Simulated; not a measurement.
A nudged elastic band was laid between two geometries of CH$_{3}$OSi (6 atoms, charge -1, multiplicity 1).

Theory: RKS PBE-D4/def2-SVP.

| Property | Result |
| --- | --- |
| movable images | 5 |
| climbing image | yes |
| spring | 5.0 eV/Å² |
| optimiser | quadratic models (default) |
| start path | through a guess of the saddle point |
| force threshold | 0.03 eV/Å |
| iteration limit | 60 |
| end points | relaxed |

First end point:

```xyz
6
Properties=species:S:1:pos:R:3
C -0.494 0.384 -0.716
Si 0.383 -0.432 0.559
O 0.630 -1.948 0.947
H -1.062 -0.119 -1.518
H -0.497 1.490 -0.747
H 1.040 0.624 1.474
```

Last end point:

```xyz
6
Properties=species:S:1:pos:R:3
C -0.493 0.385 -0.715
Si 0.384 -0.432 0.559
O 0.631 -1.949 0.947
H -0.499 1.490 -0.747
H -1.061 -0.119 -1.518
H 1.039 0.625 1.474
```

(1) What changes between the two ends?

(2) What energy profile does the band end with?

(3) What is the geometry of the highest image?

(4) What are the harmonic wavenumbers there?

The band took 9 iterations and of the order of 50 core-seconds.

## Answers

(1) No bond is made or broken. The dihedral H5–C1–Si2–O3 goes from -180 to 0°. The two ends are copies of one structure, up to a mirror image or an exchange of like atoms.

(2) The run converged. The highest image is number 3 of 0 to 6, 0.96 eV above the ends, which have the same energy within 2 meV. A vibrational analysis at the climbing image gives one clearly imaginary mode, 588i cm⁻¹: a first-order saddle point. Limits of this set-up: an anion without diffuse functions.

| image | path coordinate (Å) | energy (eV) | dihedral H5–C1–Si2–O3 (°) |
| --- | --- | --- | --- |
| 0 | 0.00 | 0.00 | -180 |
| 1 | 0.59 | 0.20 | -141 |
| 2 | 1.19 | 0.65 | -100 |
| 3 | 1.78 | 0.96 | -57 |
| 4 | 2.37 | 0.66 | -24 |
| 5 | 2.97 | 0.20 | -7 |
| 6 | 3.56 | 0.00 | 0 |

(3) 
```xyz
6
Properties=species:S:1:pos:R:3
C -0.544 0.719 -0.610
Si 0.348 -0.322 0.556
O 1.007 -1.762 0.607
H -1.450 0.158 -0.959
H 0.088 0.845 -1.528
H 0.551 0.363 1.934
```

(4) 588i, 324, 378, 528, 721, 760, 872, 1090, 1272, 1898, 2889, 2944 cm⁻¹.

Time of the run: 49 s on 1 thread of Arm Neoverse V2 (shared host), peak memory 0.11 GiB.
